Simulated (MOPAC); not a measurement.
# C2H2F2O (SMILES FC1(F)CO1) at PM3

What is the electrostatic solvation energy at fixed shape (COSMO, chloroform) of C2H2F2O at PM3? 

The calculation is run with MOPAC 23.2.5.

7 further runs of the same task are left out: 7 set aside as unsound or not needed.

## Step 1: Starting point

The species is C2H2F2O (7 atoms), meant as a singlet with charge 0. SMILES: `FC1(F)CO1`. Geometry: relaxed at GFN2-xTB.

Bond lengths: F1–C2 1.335 Å, C2–F3 1.335 Å, C2–C4 1.455 Å, C2–O5 1.338 Å, C4–O5 1.431 Å, C4–H6 1.082 Å, C4–H7 1.082 Å. Some angles: F1–C2–F3 108.0°, F1–C2–C4 121.7°, F1–C2–O5 118.8°, F3–C2–C4 121.7°, F3–C2–O5 118.8°, C4–C2–O5 61.4°, C2–C4–O5 55.2°, C2–O5–C4 63.3°, C2–C4–H6 119.2°, C2–C4–H7 119.2°.

## Step 2: Energy and gradient at PM3

Input file job.mop:

```
DISP BONDS GRADIENTS 1SCF PM3 AUX(PRECISION=6) T=10M THREADS=1
C2H2F2O gradient

F      0.242290 +1    -1.761340 +1    -0.087660 +1
C      0.007550 +1    -0.537540 +1     0.392140 +1
F     -0.799850 +1    -0.656290 +1     1.448890 +1
C     -0.034390 +1     0.629530 +1    -0.476200 +1
O      1.018170 +1     0.338000 +1     0.447720 +1
H     -0.663200 +1     1.467020 +1    -0.204980 +1
H      0.229420 +1     0.520620 +1    -1.519910 +1
```

Launch:

```
$ mopac job.mop
```

job.out:

```text
MOPAC v23.2.5
PM3 CALCULATION RESULTS
[...]
           Empirical Formula: C2 H2 O F2  =     7 atoms
      MOLECULAR POINT GROUP   :   Cs
[...]
     SCF FIELD WAS ACHIEVED
[...]
                              SUM =       -103.46247 KCAL/MOL = FINAL HEAT OF FORMATION
          TOTAL ENERGY            =      -1441.03029 EV
          ELECTRONIC ENERGY       =      -3791.15876 EV
          CORE-CORE REPULSION     =       2350.12847 EV
          COSMO AREA              =         94.07 SQUARE ANGSTROMS
          COSMO VOLUME            =         77.31 CUBIC ANGSTROMS
          GRADIENT NORM           =        143.33790          =       54.17664 PER ATOM
          IONIZATION POTENTIAL    =         12.727162 EV
          HOMO LUMO ENERGIES (EV) =        -12.727  0.882
          NO. OF FILLED LEVELS    =         15
          MOLECULAR WEIGHT        =         80.0340         POINT GROUP:  Cs
[...]
                             CARTESIAN COORDINATES
   1    F        0.242290000    -1.761340000    -0.087660000
   2    C        0.007550000    -0.537540000     0.392140000
   3    F       -0.799850000    -0.656290000     1.448890000
   4    C       -0.034390000     0.629530000    -0.476200000
   5    O        1.018170000     0.338000000     0.447720000
   6    H       -0.663200000     1.467020000    -0.204980000
   7    H        0.229420000     0.520620000    -1.519910000
           Empirical Formula: C2 H2 O F2  =     7 atoms
      MOLECULAR POINT GROUP   :   Cs
[...]
              NET ATOMIC CHARGES AND DIPOLE CONTRIBUTIONS
  ATOM NO.   TYPE          CHARGE      No. of ELECS.   s-Pop       p-Pop
    1          F          -0.106469        7.1065     1.75697     5.34950
    2          C           0.290523        3.7095     1.12530     2.58418
    3          F          -0.106360        7.1064     1.75689     5.34947
    4          C          -0.034544        4.0345     1.16642     2.86812
    5          O          -0.239579        6.2396     1.87379     4.36579
    6          H           0.098208        0.9018     0.90179
    7          H           0.098221        0.9018     0.90178
 DIPOLE           X         Y         Z       TOTAL
 POINT-CHG.    -1.075     0.930    -1.398     1.994
 HYBRID         0.221     0.255    -0.033     0.339
 SUM           -0.855     1.185    -1.431     2.045
[...]
 * JOB ENDED NORMALLY *
[...]
```

Wall time 0.04 s (1 thread of Arm Neoverse N1, shared host).

## Step 3: Energy and forces at PM3 (COSMO chloroform)

Input file mol.sdf:

```

     RDKit          3D

  7  7  0  0  0  0  0  0  0  0999 V2000
    0.2423   -1.7613   -0.0877 F   0  0  0  0  0  0  0  0  0  0  0  0
    0.0076   -0.5375    0.3921 C   0  0  0  0  0  0  0  0  0  0  0  0
   -0.7998   -0.6563    1.4489 F   0  0  0  0  0  0  0  0  0  0  0  0
   -0.0344    0.6295   -0.4762 C   0  0  0  0  0  0  0  0  0  0  0  0
    1.0182    0.3380    0.4477 O   0  0  0  0  0  0  0  0  0  0  0  0
   -0.6632    1.4670   -0.2050 H   0  0  0  0  0  0  0  0  0  0  0  0
    0.2294    0.5206   -1.5199 H   0  0  0  0  0  0  0  0  0  0  0  0
  2  1  1  0
  3  2  1  0
  4  2  1  0
  5  4  1  0
  5  2  1  0
  6  4  1  0
  7  4  1  0
M  END
$$$$
```

Input file run.mop:

```
1SCF GRADIENTS EPS=4.71 MULLIK PM3 AUX(PRECISION=6) T=10M THREADS=1


F    0.000000  1    0.000000  1    0.000000  1     0   0   0
C    1.335282  1    0.000000  1    0.000000  1     1   0   0
F    1.335228  1  108.007217  1    0.000000  1     2   1   0
C    1.455197  1  121.713119  1  211.653797  1     2   1   3
O    1.338247  1  118.802289  1  139.205533  1     2   1   3
H    1.081825  1  119.211141  1  150.340181  1     4   2   1
H    1.082016  1  119.196705  1  353.696524  1     4   2   1
```

Launch:

```
$ obabel mol.sdf -omopin -xk "1SCF GRADIENTS EPS=4.71 MULLIK PM3 AUX(PRECISION=6) T=10M THREADS=1" -O run.mop
$ mopac run.mop
```

run.out:

```text
MOPAC v23.2.5
PM3 CALCULATION RESULTS
[...]
           Empirical Formula: C2 H2 O F2  =     7 atoms
      MOLECULAR POINT GROUP   :   Cs
[...]
     SCF FIELD WAS ACHIEVED
[...]
          FINAL HEAT OF FORMATION =       -105.55271 KCAL/MOL =    -441.63255 KJ/MOL
          VAN DER WAALS AREA      =         94.07 SQUARE ANGSTROMS
          DIELECTRIC ENERGY       =         -0.10033 EV
          COSMO AREA              =         94.07 SQUARE ANGSTROMS
          COSMO VOLUME            =         76.95 CUBIC ANGSTROMS
          GRADIENT NORM           =        120.65684          =       45.60400 PER ATOM
          IONIZATION POTENTIAL    =         12.639407 EV
          HOMO LUMO ENERGIES (EV) =        -12.639  0.993
          NO. OF FILLED LEVELS    =         15
          MOLECULAR WEIGHT        =         80.0340         POINT GROUP:  Cs
[...]
                             CARTESIAN COORDINATES
   1    F        0.000000000     0.000000000     0.000000000
   2    C        1.335282000     0.000000000     0.000000000
   3    F        1.748050094     1.269825308     0.000000000
   4    C        2.100230237    -1.053762560    -0.649643725
   5    O        1.980034259    -0.887793789     0.766173443
   6    H        3.075779620    -0.823709998    -1.056736528
   7    H        1.579027510    -1.910494956    -1.055988338
           Empirical Formula: C2 H2 O F2  =     7 atoms
      MOLECULAR POINT GROUP   :   Cs
[...]
              NET ATOMIC CHARGES AND DIPOLE CONTRIBUTIONS
  ATOM NO.   TYPE          CHARGE      No. of ELECS.   s-Pop       p-Pop
    1          F          -0.112411        7.1124     1.75682     5.35559
    2          C           0.288689        3.7113     1.12574     2.58557
    3          F          -0.112277        7.1123     1.75676     5.35551
    4          C          -0.014450        4.0145     1.16864     2.84581
    5          O          -0.269304        6.2693     1.87290     4.39640
    6          H           0.110158        0.8898     0.88984
    7          H           0.109595        0.8904     0.89041
 DIPOLE           X         Y         Z       TOTAL
 POINT-CHG.     0.660    -0.905    -2.061     2.346
 HYBRID         0.154    -0.214     0.187     0.323
 SUM            0.815    -1.119    -1.874     2.330
[...]
 * JOB ENDED NORMALLY *
[...]
```

It took 0.04 s on 1 thread of Arm Neoverse N1, shared host.

## Step 4: What came out

At PM3:

| quantity | value |
| --- | --- |
| gas phase: total energy | -52.95689 Eh |
| gas phase: dipole moment | 2.05 D |
| gas phase: HOMO energy | -12.73 eV |
| gas phase: LUMO energy | 0.88 eV |
| gas phase: HOMO–LUMO gap | 13.61 eV |
| gas phase: heat of formation at this unrelaxed shape | -103.5 kcal/mol |
| gas phase: largest force on an atom | 4.307 eV/Å |
| COSMO, chloroform: dipole moment | 2.33 D |
| COSMO, chloroform: HOMO energy | -12.64 eV |
| COSMO, chloroform: LUMO energy | 0.99 eV |
| COSMO, chloroform: HOMO–LUMO gap | 13.63 eV |
| COSMO, chloroform: heat of formation | -105.6 kcal/mol |
| energy change from gas to solvent at fixed shape | -0.091 eV |

What this shows: The solvent model (COSMO, chloroform) lowers the energy by 0.09 eV (−2.1 kcal/mol) at the same shape. It holds the electrostatic part alone, without cavity or dispersion terms. The largest force (gas phase) is 4.31 eV/Å: the shape isn't a stationary point for this species at this level.
